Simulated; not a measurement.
Saddle point of C$_{2}$H$_{4}$NS, doublet (CH₄S ([CH3][SH]) + CN → CH₃S ([CH3][S]) + HCN ([CH][N]); bonds formed: H1–C4; bonds broken: H1–S2), PBE0-D4/def2-TZVP structure:

```
8
angstrom
H -0.1629 -0.8601 1.1832
S -0.6887 -1.2227 -0.0605
C 0.4088 -0.2275 -1.0760
C -0.7031 0.6313 1.7638
N -0.6910 1.7577 2.0384
H -0.0372 -0.1615 -2.0669
H 1.3936 -0.6890 -1.1349
H 0.4805 0.7718 -0.6472
```

Energies are electronic, without zero-point energy. Barriers and step energies count from the start structure reached by relaxing down the imaginary mode; all methods use the PBE0-D4 structures, on which another method's saddle can fall below an end. Program: an electronic-structure code. Basis: def2-TZVPP, with def2-QZVPP for the basis limit. Cores are frozen in the correlated methods; orbitals are unrestricted. B3LYP uses VWN-RPA correlation. Extrapolation: Hartree–Fock as exp(−7.88 √X), correlation as X^−2.97.

```csv
method,barrier (eV),step energy (eV)
SPW92,?,-0.600
PBE-D4,0.322,-0.829
BLYP-D4,0.319,-0.916
r2SCAN-D4,0.394,-0.902
B97M-V,0.402,-1.029
PBE0-D4,0.440,-1.011
B3LYP-D4,0.414,-1.058
r2SCAN0-D4,0.483,-1.047
BHLYP-D4,?,-1.272
CAM-B3LYP-D4,0.479,-1.159
wB97X-V,0.525,-1.121
wB97M-V,?,-1.116
B2PLYP,0.439,-1.152
PBE-QIDH,0.518,-1.156
RPA on PBE,0.402,-1.116
HF,0.554,-1.778
MP2,0.868,-1.412
CCSD,0.501,-1.328
CCSD(T),0.473,-1.209
```

Task: Fill in the withheld barriers. (To be estimated.)

Result: By the calculation: SPW92 0.320; BHLYP-D4 0.535; wB97M-V 0.502 eV. Each is the energy of the saddle less that of the start structure, by the same method.

For comparison, the barrier by CCSD(T) at an estimated basis limit (MP2 extrapolated from triple and quadruple zeta, plus CCSD(T) − MP2 in triple zeta) is 0.510 eV.

No T1 diagnostic of these runs exceeds 0.046. ⟨S²⟩ of the unrestricted Hartree–Fock references: 0.76 to 1.04 (a pure state has 0.75). The T1 diagnostic is large here, which may signal multireference character or strong orbital relaxation, so CCSD(T) is less sure. The unrestricted reference is spin-contaminated, which hurts MP2 most.

Labels in which every atom is bracketed show which atoms are joined, not bond orders.

For scale, one of the runs: CCSD(T)/def2-TZVPP, 191 basis functions (an equivalent command: `dft run in.yaml --threads 4`). The run took 2.1 min on 4 CPU threads (shared host), with 5.4 GiB of host memory at its peak.
